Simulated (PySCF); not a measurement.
Work out the structure from these simulated measurements.

Elements present: C, H and O. Monoisotopic mass: 72.0211 u.

| Item | Value |
| --- | --- |
| Triplet | lowest triplet excitation (Tamm–Dancoff): 3.02 eV [TDA CAM-B3LYP/def2-SVPD] |
| 13C NMR | chemical shifts (computed TMS as zero) by class: 193.4 (1 C), 160.2 (1 C), 108.6 (1 C) ppm [GIAO PBE0/pcSseg-1] |
| Dipole | 2.15 D [CAM-B3LYP/def2-SVPD] |
| Rotational structure | rotational constants A, B, C: 10.370, 4.591, 3.182 GHz [PBE0-D3(BJ)/def2-SVP] |
| Couplings | largest of the computed one-bond spin–spin couplings (means over like bonds): 13C–1H +189.9, 13C–1H +174.8, 13C–1H +174.6, 13C–13C +95.5, 17O–1H -76.9, 13C–13C +54.5, 17O–13C +31.0, 17O–13C +23.3 Hz [B3LYP/pcJ-1] |
| Valence photoelectron | vertical ionisation energy: 9.83 eV [ΔSCF CAM-B3LYP/def2-SVPD] |

Gas-phase values; electronic properties from PySCF, density fitting. Levels stand in brackets. Geometry: PBE0-D3(BJ)/def2-SVP, one conformer, isolated molecule. NMR values are class means; diastereotopic atoms form classes of their own.

Q: Which formula fits the mass and the elements?

A: C3H4O2 (calculated 72.0211). No other formula that holds each of these elements comes within 0.0003 u with a fitting electron parity and a possible valence count.

Q: Give a SMILES that accounts for the data.

A: Numbering: `[CH2:1]=[C:2]([OH:3])[CH:4]=[O:5]`. Its formula, C3H4O2, gives 2 degrees of unsaturation: 0 rings and 2 π bonds in the structure found. 3 carbons fall into 3 classes; from least to most shielded: aldehyde carbon [C4] (193.4 ppm), vinylic carbon bearing oxygen [C2] (160.2 ppm), terminal =CH2 carbon [C1] (108.6 ppm). The couplings run between: +189.9 Hz, aldehyde carbon [C4] and its hydrogen; +174.8 Hz, terminal =CH2 carbon [C1] and its hydrogen; +174.6 Hz, terminal =CH2 carbon [C1] and its hydrogen; +95.5 Hz, terminal =CH2 carbon [C1] and vinylic carbon bearing oxygen [C2]; -76.9 Hz, enol oxygen [O3] and its hydrogen; +54.5 Hz, vinylic carbon bearing oxygen [C2] and aldehyde carbon [C4]; +31.0 Hz, aldehyde oxygen [O5] and aldehyde carbon [C4]; +23.3 Hz, enol oxygen [O3] and vinylic carbon bearing oxygen [C2]. The first electron is taken from the HOMO, whose largest Löwdin shares are 0.34 on the terminal =CH2 carbon, 0.25 on the enol oxygen, 0.24 on the vinylic carbon bearing oxygen and 0.05 on the aldehyde oxygen. The optimised geometry has point group Cs and is an asymmetric top. Structure: `C=C(O)C=O` (2-hydroxyprop-2-enal). Computed isomers that give other values at the same levels: `C=COC=O` (rotational constant A: 20.938 GHz; this holds for the one conformer computed); `O=C[C@H]1CO1` (rotational constant A: 18.626 GHz; this holds for the one conformer computed); `COC=C=O` (rotational constant A: 13.326 GHz; this holds for the one conformer computed). The assignments are read from this structure; whether some other isomer fits the data as well wasn't checked.

Conformer computed: `[CH2:1]=[C:2]([OH:3])[CH:4]=[O:5]`: C1–C2–C4–O5 180°, H–O3–C2–C1 180°.

Wall-clock times with 9 atoms in the input: PBE0/pcSseg-1 NMR shielding, 5.9 s; B3LYP/pcJ-1 indirect spin-spin coupling, 22 s; PBE0-D3(BJ)/def2-SVP geometry optimisation (4 runs), 13 to 29 s each; TDDFT CAM-B3LYP/def2-SVPD, 45 s. They ran on one thread of Arm Neoverse V1 (where recorded). This isn't a like-for-like benchmark. Some hosts were shared with other jobs, which can slow a run.
